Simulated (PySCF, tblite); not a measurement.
# C2H5N, a complex of two parts: NMR shifts, interaction energy, infrared bands, spin-spin couplings and core binding energies, part 2 of 4

tblite 0.8.0 and PySCF 2.14.0. Atoms count from 0, parts from 1.

## 5. Coupled-cluster interaction energy: CCSD(T) and MP2

What the job is given:

```
{"job": {"kind": "intercc", "basis": "aug-cc-pVDZ", "basis_mid": "aug-cc-pVTZ", "basis_large": "aug-cc-pVQZ"}, "charge": 0, "multiplicity": 1, "parts": [{"atoms": "0-4", "charge": 0, "multiplicity": 1}, {"atoms": "5-7", "charge": 0, "multiplicity": 1}]}
C      0.104017     0.074229     0.086585
H     -0.576715    -0.635973    -0.381413
H     -0.348997     0.464882     0.997779
H      0.303179     0.897915    -0.599482
H      1.041114    -0.424529     0.334233
C     -2.651472    -1.970713    -3.018622
N     -2.376828    -2.005639    -1.907145
H     -2.906104    -1.938631    -4.056032
```

Level: CCSD(T)/aug-cc-pVDZ and MP2/aug-cc-pVTZ, aug-cc-pVQZ counterpoise interaction energy, frozen core, gas phase.

Standard output:

```text
part 1, own basis, geometry of the cluster
final grid: 32696 points
cycle   1  E = -40.2056205483  dE = -1.778e-01  |g| = 1.540e-01  |ddm| = 3.622e+00
cycle   2  E = -40.2129751717  dE = -7.355e-03  |g| = 3.649e-02  |ddm| = 3.448e-01
cycle   3  E = -40.2135319663  dE = -5.568e-04  |g| = 5.019e-03  |ddm| = 8.406e-02
cycle   4  E = -40.2135420724  dE = -1.011e-05  |g| = 1.601e-03  |ddm| = 1.113e-02
cycle   5  E = -40.2135431841  dE = -1.112e-06  |g| = 2.312e-04  |ddm| = 4.277e-03
cycle   6  E = -40.2135432200  dE = -3.593e-08  |g| = 2.829e-05  |ddm| = 1.169e-03
cycle   7  E = -40.2135432205  dE = -4.190e-10  |g| = 1.284e-06  |ddm| = 9.974e-05
converged SCF energy = -40.2135432205

part 2, own basis, geometry of the cluster
final grid: 27576 points
cycle   1  E = -92.8546233159  dE =  1.248e-01  |g| = 4.216e-01  |ddm| = 3.299e+00
cycle   2  E = -92.8804392143  dE = -2.582e-02  |g| = 3.789e-01  |ddm| = 9.241e-01
cycle   3  E = -92.9091268901  dE = -2.869e-02  |g| = 4.168e-02  |ddm| = 4.137e-01
cycle   4  E = -92.9099159823  dE = -7.891e-04  |g| = 1.361e-02  |ddm| = 9.566e-02
cycle   5  E = -92.9099970357  dE = -8.105e-05  |g| = 3.635e-03  |ddm| = 3.273e-02
cycle   6  E = -92.9100038900  dE = -6.854e-06  |g| = 1.217e-03  |ddm| = 9.687e-03
cycle   7  E = -92.9100043173  dE = -4.272e-07  |g| = 1.233e-04  |ddm| = 2.620e-03
cycle   8  E = -92.9100043219  dE = -4.608e-09  |g| = 1.131e-05  |ddm| = 2.731e-04
cycle   9  E = -92.9100043219  dE = -4.519e-11  |g| = 7.765e-07  |ddm| = 2.947e-05
converged SCF energy = -92.9100043219

part 1, own basis, relaxed alone
final grid: 32696 points
cycle   1  E = -40.2056377972  dE = -1.768e-01  |g| = 1.540e-01  |ddm| = 3.624e+00
cycle   2  E = -40.2129910457  dE = -7.353e-03  |g| = 3.648e-02  |ddm| = 3.449e-01
cycle   3  E = -40.2135476881  dE = -5.566e-04  |g| = 4.971e-03  |ddm| = 8.411e-02
cycle   4  E = -40.2135577227  dE = -1.003e-05  |g| = 1.591e-03  |ddm| = 1.110e-02
cycle   5  E = -40.2135588106  dE = -1.088e-06  |g| = 2.316e-04  |ddm| = 4.238e-03
cycle   6  E = -40.2135588465  dE = -3.591e-08  |g| = 2.824e-05  |ddm| = 1.170e-03
cycle   7  E = -40.2135588469  dE = -4.171e-10  |g| = 1.279e-06  |ddm| = 9.967e-05
converged SCF energy = -40.2135588469

part 2, own basis, relaxed alone
final grid: 27576 points
cycle   1  E = -92.8546085355  dE =  1.246e-01  |g| = 4.216e-01  |ddm| = 3.299e+00
cycle   2  E = -92.8804203534  dE = -2.581e-02  |g| = 3.790e-01  |ddm| = 9.242e-01
cycle   3  E = -92.9091184751  dE = -2.870e-02  |g| = 4.168e-02  |ddm| = 4.138e-01
cycle   4  E = -92.9099077558  dE = -7.893e-04  |g| = 1.361e-02  |ddm| = 9.567e-02
cycle   5  E = -92.9099888668  dE = -8.111e-05  |g| = 3.636e-03  |ddm| = 3.274e-02
cycle   6  E = -92.9099957260  dE = -6.859e-06  |g| = 1.217e-03  |ddm| = 9.690e-03
cycle   7  E = -92.9099961536  dE = -4.276e-07  |g| = 1.234e-04  |ddm| = 2.621e-03
cycle   8  E = -92.9099961582  dE = -4.610e-09  |g| = 1.131e-05  |ddm| = 2.732e-04
cycle   9  E = -92.9099961583  dE = -4.455e-11  |g| = 7.677e-07  |ddm| = 2.946e-05
converged SCF energy = -92.9099961583

cluster
final grid: 6336 points
cycle   1  E = -133.1232374907  dE = -3.801e-04  |g| = 5.838e-03  |ddm| = 7.690e-01
cycle   2  E = -133.1232588594  dE = -2.137e-05  |g| = 1.953e-03  |ddm| = 7.309e-02
cycle   3  E = -133.1232616961  dE = -2.837e-06  |g| = 4.616e-04  |ddm| = 1.127e-02
cycle   4  E = -133.1232618235  dE = -1.273e-07  |g| = 2.801e-04  |ddm| = 1.837e-03
cycle   5  E = -133.1232618434  dE = -1.991e-08  |g| = 5.683e-05  |ddm| = 6.015e-04
cycle   6  E = -133.1232618451  dE = -1.769e-09  |g| = 1.700e-05  |ddm| = 2.274e-04
cycle   7  E = -133.1232618454  dE = -2.314e-10  |g| = 7.347e-06  |ddm| = 8.004e-05
converged SCF energy = -133.1232618454

part 1 in the basis of the cluster
final grid: 6336 points
cycle   1  E = -40.2135545707  dE = -1.136e-05  |g| = 5.934e-04  |ddm| = 3.157e-01
cycle   2  E = -40.2135546928  dE = -1.221e-07  |g| = 6.828e-05  |ddm| = 3.501e-02
cycle   3  E = -40.2135546951  dE = -2.282e-09  |g| = 4.929e-06  |ddm| = 4.769e-03
cycle   4  E = -40.2135546951  dE = -1.509e-11  |g| = 8.953e-07  |ddm| = 1.729e-04
converged SCF energy = -40.2135546951

part 2 in the basis of the cluster
final grid: 6336 points
cycle   1  E = -92.9100544410  dE = -4.975e-05  |g| = 1.188e-03  |ddm| = 6.877e-01
cycle   2  E = -92.9100549128  dE = -4.719e-07  |g| = 1.333e-04  |ddm| = 6.167e-02
cycle   3  E = -92.9100549207  dE = -7.868e-09  |g| = 1.675e-05  |ddm| = 7.050e-03
cycle   4  E = -92.9100549207  dE = -7.097e-11  |g| = 1.229e-05  |ddm| = 1.625e-04
converged SCF energy = -92.9100549207

Interaction energy (kcal/mol)
  counterpoise       -0.558
  uncorrected        -0.748
  dispersion part     0.000
  deformation         0.009
  binding            -0.549

Decomposition of the uncorrected value (kcal/mol)
  electrostatic      -0.529
  Pauli               0.962
  orbital            -0.254
  dispersion          0.000
  correlation        -0.928

Charge of each part in the cluster: -0.003 0.003
part 1, own basis, geometry of the cluster
final grid: 32696 points
cycle   1  E = -40.2081744372  dE = -1.790e-01  |g| = 1.554e-01  |ddm| = 3.679e+00
cycle   2  E = -40.2155873460  dE = -7.413e-03  |g| = 3.688e-02  |ddm| = 2.923e-01
cycle   3  E = -40.2161515714  dE = -5.642e-04  |g| = 4.877e-03  |ddm| = 7.996e-02
cycle   4  E = -40.2161615432  dE = -9.972e-06  |g| = 1.567e-03  |ddm| = 1.261e-02
cycle   5  E = -40.2161625837  dE = -1.040e-06  |g| = 2.368e-04  |ddm| = 4.959e-03
cycle   6  E = -40.2161626205  dE = -3.684e-08  |g| = 2.869e-05  |ddm| = 1.529e-03
cycle   7  E = -40.2161626210  dE = -4.401e-10  |g| = 1.328e-06  |ddm| = 1.073e-04
converged SCF energy = -40.2161626210

part 2, own basis, geometry of the cluster
final grid: 27576 points
cycle   1  E = -92.8599081853  dE =  1.235e-01  |g| = 4.248e-01  |ddm| = 3.360e+00
cycle   2  E = -92.8856504908  dE = -2.574e-02  |g| = 3.811e-01  |ddm| = 9.019e-01
cycle   3  E = -92.9145957060  dE = -2.895e-02  |g| = 4.222e-02  |ddm| = 4.110e-01
cycle   4  E = -92.9153911435  dE = -7.954e-04  |g| = 1.364e-02  |ddm| = 9.671e-02
cycle   5  E = -92.9154717473  dE = -8.060e-05  |g| = 3.698e-03  |ddm| = 3.211e-02
cycle   6  E = -92.9154787631  dE = -7.016e-06  |g| = 1.246e-03  |ddm| = 9.567e-03
cycle   7  E = -92.9154792099  dE = -4.467e-07  |g| = 1.418e-04  |ddm| = 2.539e-03
cycle   8  E = -92.9154792156  dE = -5.767e-09  |g| = 1.227e-05  |ddm| = 2.784e-04
cycle   9  E = -92.9154792157  dE = -5.355e-11  |g| = 8.941e-07  |ddm| = 2.925e-05
converged SCF energy = -92.9154792157

part 1, own basis, relaxed alone
final grid: 32696 points
cycle   1  E = -40.2081925025  dE = -1.780e-01  |g| = 1.555e-01  |ddm| = 3.681e+00
cycle   2  E = -40.2156041136  dE = -7.412e-03  |g| = 3.686e-02  |ddm| = 2.923e-01
cycle   3  E = -40.2161681927  dE = -5.641e-04  |g| = 4.832e-03  |ddm| = 8.000e-02
cycle   4  E = -40.2161781045  dE = -9.912e-06  |g| = 1.553e-03  |ddm| = 1.261e-02
cycle   5  E = -40.2161791186  dE = -1.014e-06  |g| = 2.372e-04  |ddm| = 4.898e-03
cycle   6  E = -40.2161791554  dE = -3.681e-08  |g| = 2.864e-05  |ddm| = 1.527e-03
cycle   7  E = -40.2161791559  dE = -4.383e-10  |g| = 1.323e-06  |ddm| = 1.072e-04
converged SCF energy = -40.2161791559

part 2, own basis, relaxed alone
final grid: 27576 points
cycle   1  E = -92.8598930605  dE =  1.233e-01  |g| = 4.249e-01  |ddm| = 3.359e+00
cycle   2  E = -92.8856311936  dE = -2.574e-02  |g| = 3.811e-01  |ddm| = 9.020e-01
cycle   3  E = -92.9145869322  dE = -2.896e-02  |g| = 4.223e-02  |ddm| = 4.111e-01
cycle   4  E = -92.9153825587  dE = -7.956e-04  |g| = 1.364e-02  |ddm| = 9.671e-02
cycle   5  E = -92.9154632201  dE = -8.066e-05  |g| = 3.699e-03  |ddm| = 3.212e-02
cycle   6  E = -92.9154702410  dE = -7.021e-06  |g| = 1.246e-03  |ddm| = 9.570e-03
cycle   7  E = -92.9154706881  dE = -4.471e-07  |g| = 1.419e-04  |ddm| = 2.540e-03
cycle   8  E = -92.9154706939  dE = -5.771e-09  |g| = 1.227e-05  |ddm| = 2.785e-04
cycle   9  E = -92.9154706939  dE = -5.349e-11  |g| = 8.859e-07  |ddm| = 2.925e-05
converged SCF energy = -92.9154706939

cluster
final grid: 6336 points
cycle   1  E = -133.1312886477  dE = -3.297e-04  |g| = 5.779e-03  |ddm| = 4.022e-01
cycle   2  E = -133.1313098876  dE = -2.124e-05  |g| = 2.005e-03  |ddm| = 3.948e-02
cycle   3  E = -133.1313127921  dE = -2.905e-06  |g| = 4.961e-04  |ddm| = 9.604e-03
cycle   4  E = -133.1313129200  dE = -1.279e-07  |g| = 3.123e-04  |ddm| = 1.611e-03
cycle   5  E = -133.1313129444  dE = -2.441e-08  |g| = 5.726e-05  |ddm| = 5.444e-04
cycle   6  E = -133.1313129463  dE = -1.920e-09  |g| = 1.710e-05  |ddm| = 2.108e-04
cycle   7  E = -133.1313129466  dE = -2.286e-10  |g| = 7.573e-06  |ddm| = 5.669e-05
converged SCF energy = -133.1313129466

part 1 in the basis of the cluster
final grid: 6336 points
cycle   1  E = -40.2161664346  dE = -3.792e-06  |g| = 3.025e-04  |ddm| = 2.547e-01
cycle   2  E = -40.2161664767  dE = -4.207e-08  |g| = 3.582e-05  |ddm| = 2.421e-02
cycle   3  E = -40.2161664775  dE = -7.600e-10  |g| = 2.189e-06  |ddm| = 2.935e-03
converged SCF energy = -40.2161664775

part 2 in the basis of the cluster
final grid: 6336 points
cycle   1  E = -92.9154906415  dE = -1.105e-05  |g| = 5.330e-04  |ddm| = 3.019e-01
cycle   2  E = -92.9154907382  dE = -9.666e-08  |g| = 5.478e-05  |ddm| = 2.397e-02
cycle   3  E = -92.9154907396  dE = -1.464e-09  |g| = 3.610e-06  |ddm| = 2.510e-03
cycle   4  E = -92.9154907396  dE = -7.503e-12  |g| = 1.726e-06  |ddm| = 9.805e-05
converged SCF energy = -92.9154907396

Interaction energy (kcal/mol)
  counterpoise       -0.584
  uncorrected        -0.662
  dispersion part     0.000
  deformation         0.010
  binding            -0.574

Decomposition of the uncorrected value (kcal/mol)
  electrostatic      -0.518
  Pauli               0.947
  orbital            -0.222
  dispersion          0.000
  correlation        -0.869

Charge of each part in the cluster: -0.003 0.003
part 1 in the basis of the cluster: E(HF) = -40.199714972  E2 = -0.168109433  E(CCSD corr) = -0.191451761  (T) = -0.004513216
part 2 in the basis of the cluster: E(HF) = -92.888208198  E2 = -0.293028855  E(CCSD corr) = -0.301707076  (T) = -0.013168259
cluster: E(HF) = -133.087586607  E2 = -0.462242745  E(CCSD corr) = -0.494026449  (T) = -0.017840552

Counterpoise interaction energy (kcal/mol)
  hf_small                   0.211
  mp2_small                 -0.482
  ccsd_small                -0.333
  ccsdt_small               -0.433
  hf_large                   0.216
  mp2_large                 -0.584
  hf_middle                  0.218
  mp2_middle                -0.558
  scs_mp2_large             -0.392
  mp2_limit                 -0.601
  ccsdt_less_mp2             0.049
  ccsdt_limit_estimate      -0.552
  bsse_mp2_large             0.078
```

Run time: 67 s. Hardware: 1 thread of AMD EPYC 9R45, shared host; peak memory 1.8 GiB.

Contacts at this geometry (a selection, picked against the atoms' radii; other short pairs can be missing):

| atoms | distance (Å) | kind (by distance and angle) | angle (°) |
| --- | --- | --- | --- |
| H1···N6 | 2.73 | inside the van der Waals sum | – |

```
                 method  interaction energy (kcal/mol)  from CCSD(T), limit estimate (kcal/mol)
         HF/aug-cc-pVDZ                           0.21                                    +0.76
        MP2/aug-cc-pVDZ                          -0.48                                    +0.07
       CCSD/aug-cc-pVDZ                          -0.33                                    +0.22
    CCSD(T)/aug-cc-pVDZ                          -0.43                                    +0.12
         HF/aug-cc-pVQZ                           0.22                                    +0.77
        MP2/aug-cc-pVQZ                          -0.58                                    -0.03
    SCS-MP2/aug-cc-pVQZ                          -0.39                                    +0.16
      MP2, extrapolated                          -0.60                                    -0.05
CCSD(T), limit estimate                          -0.55                                        0
```

## 6. Counterpoise and decomposition: wB97M-D3(BJ)/def2-TZVPD

What the job is given:

```
{"job": {"kind": "inter", "xc": "wB97M-D3(BJ)", "basis": "def2-TZVPD", "pairs": false}, "charge": 0, "multiplicity": 1, "parts": [{"atoms": "0-4", "charge": 0, "multiplicity": 1}, {"atoms": "5-7", "charge": 0, "multiplicity": 1}]}
C      0.104017     0.074229     0.086585
H     -0.576715    -0.635973    -0.381413
H     -0.348997     0.464882     0.997779
H      0.303179     0.897915    -0.599482
H      1.041114    -0.424529     0.334233
C     -2.651472    -1.970713    -3.018622
N     -2.376828    -2.005639    -1.907145
H     -2.906104    -1.938631    -4.056032
```

Level: wB97M-D3(BJ)/def2-TZVPD interaction energy, counterpoise and uncorrected, gas phase.

Standard output:

```text
part 1, own basis, geometry of the cluster
coarse grid: 15072 points
cycle   1  E = -40.5277215161  dE = -1.765e-01  |g| = 1.396e-01  |ddm| = 1.257e+00
cycle   2  E = -40.5303355553  dE = -2.614e-03  |g| = 9.376e-02  |ddm| = 2.051e-01
cycle   3  E = -40.5323732882  dE = -2.038e-03  |g| = 5.493e-03  |ddm| = 5.184e-02
cycle   4  E = -40.5323825716  dE = -9.283e-06  |g| = 4.003e-04  |ddm| = 1.327e-02
final grid: 32696 points
cycle   5  E = -40.5323709782  dE = -1.079e-07  |g| = 1.043e-04  |ddm| = 2.731e-03
cycle   6  E = -40.5323709856  dE = -7.460e-09  |g| = 3.921e-05  |ddm| = 7.456e-04
cycle   7  E = -40.5323709863  dE = -6.722e-10  |g| = 2.092e-05  |ddm| = 2.017e-04
converged SCF energy = -40.5323709863

part 2, own basis, geometry of the cluster
coarse grid: 12776 points
cycle   1  E = -93.4401235605  dE =  1.043e-01  |g| = 4.284e-01  |ddm| = 1.493e+00
cycle   2  E = -93.3957858544  dE =  4.434e-02  |g| = 6.831e-01  |ddm| = 8.858e-01
cycle   3  E = -93.4907187135  dE = -9.493e-02  |g| = 3.419e-02  |ddm| = 4.152e-01
cycle   4  E = -93.4910244217  dE = -3.057e-04  |g| = 5.968e-03  |ddm| = 5.755e-02
cycle   5  E = -93.4910399887  dE = -1.557e-05  |g| = 1.582e-03  |ddm| = 1.596e-02
cycle   6  E = -93.4910408625  dE = -8.738e-07  |g| = 5.008e-04  |ddm| = 3.187e-03
final grid: 27576 points
cycle   7  E = -93.4910356965  dE = -6.863e-08  |g| = 4.343e-04  |ddm| = 2.174e-03
cycle   8  E = -93.4910356611  dE =  3.541e-08  |g| = 6.546e-04  |ddm| = 4.923e-04
cycle   9  E = -93.4910357442  dE = -8.314e-08  |g| = 3.956e-05  |ddm| = 3.662e-04
cycle  10  E = -93.4910357448  dE = -5.784e-10  |g| = 1.875e-05  |ddm| = 6.128e-05
converged SCF energy = -93.4910357448

part 1, own basis, relaxed alone
coarse grid: 15072 points
cycle   1  E = -40.5277102706  dE = -1.757e-01  |g| = 1.399e-01  |ddm| = 1.257e+00
cycle   2  E = -40.5303338099  dE = -2.624e-03  |g| = 9.395e-02  |ddm| = 2.056e-01
cycle   3  E = -40.5323795109  dE = -2.046e-03  |g| = 5.485e-03  |ddm| = 5.195e-02
cycle   4  E = -40.5323887760  dE = -9.265e-06  |g| = 4.005e-04  |ddm| = 1.330e-02
final grid: 32696 points
cycle   5  E = -40.5323768143  dE = -1.085e-07  |g| = 1.048e-04  |ddm| = 2.689e-03
cycle   6  E = -40.5323768218  dE = -7.526e-09  |g| = 3.971e-05  |ddm| = 7.433e-04
cycle   7  E = -40.5323768225  dE = -6.813e-10  |g| = 2.111e-05  |ddm| = 2.006e-04
converged SCF energy = -40.5323768225

part 2, own basis, relaxed alone
coarse grid: 12776 points
cycle   1  E = -93.4401203338  dE =  1.042e-01  |g| = 4.284e-01  |ddm| = 1.493e+00
cycle   2  E = -93.3957581230  dE =  4.436e-02  |g| = 6.832e-01  |ddm| = 8.856e-01
cycle   3  E = -93.4907186585  dE = -9.496e-02  |g| = 3.420e-02  |ddm| = 4.152e-01
cycle   4  E = -93.4910245329  dE = -3.059e-04  |g| = 5.968e-03  |ddm| = 5.756e-02
cycle   5  E = -93.4910401051  dE = -1.557e-05  |g| = 1.581e-03  |ddm| = 1.596e-02
cycle   6  E = -93.4910409776  dE = -8.725e-07  |g| = 5.008e-04  |ddm| = 3.186e-03
final grid: 27576 points
cycle   7  E = -93.4910355941  dE = -6.747e-08  |g| = 4.366e-04  |ddm| = 2.217e-03
cycle   8  E = -93.4910355582  dE =  3.596e-08  |g| = 6.579e-04  |ddm| = 4.984e-04
cycle   9  E = -93.4910356422  dE = -8.400e-08  |g| = 3.954e-05  |ddm| = 3.681e-04
cycle  10  E = -93.4910356427  dE = -5.718e-10  |g| = 1.868e-05  |ddm| = 6.078e-05
converged SCF energy = -93.4910356427

cluster
final grid: 60272 points
cycle   1  E = -134.0235773013  dE = -3.861e-04  |g| = 5.804e-03  |ddm| = 1.049e+00
cycle   2  E = -134.0235964599  dE = -1.916e-05  |g| = 2.083e-03  |ddm| = 1.845e-01
cycle   3  E = -134.0235977326  dE = -1.273e-06  |g| = 1.663e-03  |ddm| = 2.481e-02
cycle   4  E = -134.0235983229  dE = -5.902e-07  |g| = 6.648e-04  |ddm| = 6.556e-03
cycle   5  E = -134.0235984279  dE = -1.051e-07  |g| = 8.742e-05  |ddm| = 1.615e-03
cycle   6  E = -134.0235984307  dE = -2.736e-09  |g| = 2.687e-05  |ddm| = 7.560e-04
cycle   7  E = -134.0235984310  dE = -3.571e-10  |g| = 6.611e-06  |ddm| = 4.708e-04
converged SCF energy = -134.0235984310

part 1 in the basis of the cluster
final grid: 60272 points
cycle   1  E = -40.5323899599  dE = -1.931e-05  |g| = 8.136e-04  |ddm| = 7.150e-01
cycle   2  E = -40.5323903931  dE = -4.332e-07  |g| = 1.370e-04  |ddm| = 1.202e-01
cycle   3  E = -40.5323904083  dE = -1.525e-08  |g| = 2.697e-05  |ddm| = 2.046e-02
cycle   4  E = -40.5323904086  dE = -2.231e-10  |g| = 9.661e-06  |ddm| = 6.697e-05
converged SCF energy = -40.5323904086

part 2 in the basis of the cluster
final grid: 60272 points
cycle   1  E = -93.4910772066  dE = -4.149e-05  |g| = 1.247e-03  |ddm| = 4.594e-01
cycle   2  E = -93.4910783930  dE = -1.186e-06  |g| = 2.446e-04  |ddm| = 6.441e-02
cycle   3  E = -93.4910784492  dE = -5.621e-08  |g| = 4.038e-05  |ddm| = 1.186e-02
cycle   4  E = -93.4910784495  dE = -2.410e-10  |g| = 3.989e-05  |ddm| = 2.261e-04
cycle   5  E = -93.4910784498  dE = -3.327e-10  |g| = 6.023e-06  |ddm| = 8.471e-05
converged SCF energy = -93.4910784498

Interaction energy (kcal/mol)
  counterpoise       -0.488
  uncorrected        -0.527
  dispersion part    -0.407
  deformation         0.004
  binding            -0.485

Decomposition of the uncorrected value (kcal/mol)
  electrostatic      -0.583
  Pauli               0.718
  orbital            -0.256
  dispersion         -0.407

Charge of each part in the cluster: -0.003 0.003
```

Wall time 9.2 s (1 thread of AMD EPYC 9R45, shared host); peak memory 0.73 GiB.

Contacts at this geometry (a selection, picked against the atoms' radii; other short pairs can be missing):

```
  atoms  distance (Å)  kind (by distance and angle)  angle (°)
H1···N6          2.73  inside the van der Waals sum          –
```

The decomposition goes in steps from the parts' own densities: electrostatics between them unchanged, then the rise on making their orbitals orthogonal (called Pauli here; it holds the exchange-correlation between the parts too, so it can be small or negative at long range), then orbital relaxation, then the dispersion term. Charges of the parts share the cluster's density out in proportion to the parts' own densities.

The SCF energies in the log hold no dispersion term; the tabulated energies do.

The parts:

```
part  SMILES  deformation (kcal/mol)  HOMO alone (eV)  charge in the cluster (e)
   1       C                    0.00           -13.50                     -0.003
   2     C#N                    0.00           -12.92                      0.003
```

(Continued in part 3 of 4.)
